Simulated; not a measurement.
Two structures of C₃H₇F, singlet, reached by relaxing down either side of one saddle point (PBE0-D4/def2-TZVP). Energies are electronic, without zero-point energy. Program: an electronic-structure code. Basis: def2-TZVPP and def2-QZVPP. Cores are frozen in the correlated methods. Extrapolation: Hartree–Fock as exp(−7.88 √X), correlation as X^−2.97. First:

| atom | x (Å) | y (Å) | z (Å) |
| --- | --- | --- | --- |
| H1 | 1.2894 | 0.7949 | 1.1393 |
| C2 | 1.2420 | 0.5277 | 0.0795 |
| C3 | 0.2873 | -0.5928 | -0.1397 |
| H4 | 0.4974 | -1.5167 | 0.3963 |
| C5 | -0.7858 | -0.5435 | -0.9253 |
| H6 | -1.4309 | 0.1662 | 0.9768 |
| F7 | -1.8404 | 0.5653 | 1.7169 |
| H8 | 2.2531 | 0.2335 | -0.2173 |
| H9 | 0.9579 | 1.4151 | -0.4882 |
| H10 | -1.4373 | -1.4010 | -1.0492 |
| H11 | -1.0324 | 0.3512 | -1.4893 |

Second:

```
11
angstrom
H 0.1263 0.8535 1.5116
C 1.2611 0.3598 -0.2224
C 0.3213 -0.5778 -0.1280
H 0.5521 -1.4926 0.4151
C -1.0467 -0.4824 -0.7064
H -1.8056 -0.5710 0.0764
F -0.3148 1.2386 2.2408
H 2.2435 0.2235 0.2149
H 1.0836 1.2851 -0.7626
H -1.2229 -1.3007 -1.4110
H -1.1976 0.4638 -1.2284
```

**Question.** Which bonds change from the first to the second?

**Answer.** C₃H₆ (C=CC) + HF → C₃H₆ (C=CC) + HF; bonds formed: H1–F7, C5–H6; bonds broken: H1–C2, H6–F7.

**Question.** Give the saddle point's structure and its height above each. (Judge from chemistry; the value comes from the calculation.)

**Answer.** The calculation gives: 55.83 kcal/mol above the first and 55.83 kcal/mol above the second (CCSD(T) at an estimated basis limit (MP2 extrapolated from triple and quadruple zeta, plus CCSD(T) − MP2 in triple zeta)).
| atom | x (Å) | y (Å) | z (Å) |
| --- | --- | --- | --- |
| H1 | 0.3334 | 0.7076 | 0.9990 |
| C2 | 1.1765 | 0.4687 | 0.0701 |
| C3 | 0.3754 | -0.6261 | -0.2884 |
| H4 | 0.6928 | -1.6111 | 0.0533 |
| C5 | -0.9678 | -0.4776 | -0.6663 |
| H6 | -1.1730 | 0.0428 | 0.4816 |
| F7 | -0.9010 | 0.8301 | 1.5568 |
| H8 | 2.1786 | 0.2728 | 0.4327 |
| H9 | 1.0604 | 1.3871 | -0.5031 |
| H10 | -1.5504 | -1.3730 | -0.8479 |
| H11 | -1.2247 | 0.3786 | -1.2879 |

No T1 diagnostic of these runs exceeds 0.020.

For scale, one of the runs: CCSD(T)/def2-TZVPP, 222 basis functions, launched by `dft run in.yaml --threads 4 --pin off --events-out ev --progress --plain --max-ram 9574MiB`. Hardware: 4 CPU threads of an Arm Neoverse V1, shared host. Wall time 81 s; peak host memory 3.8 GiB.
